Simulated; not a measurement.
System: hcp Sc. Method: PBE (PAW).

Numerical settings: plane-wave cutoff 500 eV, 16×12×1 k mesh (along the axes of the cell as run), Fermi–Dirac smearing 0.1 eV, scalar-relativistic PAW data made under PBE.

**Question.** What does this level give for the surface energy of the (10-10) face, in the termination with the wide interlayer spacing just below the outermost layer?

**Answer.** 
surface energy of the (10-10) face: 1.55 J/m²

The slab of 10 atoms is relaxed and unreconstructed. An hcp (10-10) face can also end with the short interlayer spacing outermost, and that termination has its own surface energy.

The computed numbers hold no vibrational or temperature effects.
